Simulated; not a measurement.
in.yaml

```yaml
crystal:
  periodic: [false, false, false]
  atoms:
    - {symbol: Si, position_ang: [0.000000, 0.000000, -3.447622]}
    - {symbol: Al, position_ang: [0.000000, 0.000000, 0.924378]}
    - {symbol: H, position_ang: [0.000000, 0.000000, 2.523244]}
basis:
  gaussian: {orbitals: cc-pVDZ, point_charges: [{charge: -1.00, position_ang: [3.386, -0.260, 0.977]}]}
magnetization: {spin_polarized: false, initial_magnetization: 2}
correlation: {active_space: {window: {electrons: 4, orbitals: 3}}}
output: {forces: true}
```

```sh
$ dft run in.yaml --threads 1 --pin off --events-out ev --progress --plain --max-ram 2393MiB
```

The program prints:

```
409 factors; integrals over basis functions are off by at most 1.1e-3 eV
mean field evaluation 1: about -14457.3885 eV, gradient 7.6e0 eV
mean field evaluation 2: about -14457.3897 eV, gradient 7.6e0 eV
mean field evaluation 4: about -14458.1776 eV, gradient 5.7e-1 eV
mean field evaluation 8: about -14458.1842 eV, gradient 1.2e-2 eV
mean field evaluation 16: about -14458.1841 eV, gradient 7.9e-2 eV
mean field evaluation 32: about -14456.2906 eV, gradient 5.8e0 eV
mean field evaluation 64: about -14458.0495 eV, gradient 5.3e-1 eV
mean field evaluation 96: about -14458.0915 eV, gradient 2.4e0 eV
mean field -14458.18425333 eV, -531.3284712004 hartree, gradient 7.9e-7 eV, S^2 2.000000; 13 other end points of the search recorded, 0 dependent functions left out
reference -14458.18425333 eV, -531.3284712004 hartree; 15, 13 occupied and 26, 28 virtual orbitals, 409 factors
state -14458.18425333 eV, -531.3284712004 hartree
the calculation of the forces begins
Total energy: -14458.18425333 eV, -531.3284712004 hartree
Atom 0 at     0.000000     0.000000    -3.447622 Å, force    -0.023006     0.001767     0.163891 eV/Å
Atom 1 at     0.000000     0.000000     0.924378 Å, force     0.657425    -0.050482    -0.832927 eV/Å
Atom 2 at     0.000000     0.000000     2.523244 Å, force     0.009486    -0.000728     0.644858 eV/Å
Dipole moment:     0.457178    -0.035105     0.392228 e Å
```

Forces (eV/Å):
```
Si  -0.023  0.002  0.164
Al   0.657 -0.050 -0.833
H    0.009 -0.001  0.645
```

Ran on 1 thread of Arm Neoverse V1, shared host: 1.4 s wall, 0.15 GiB peak host memory.
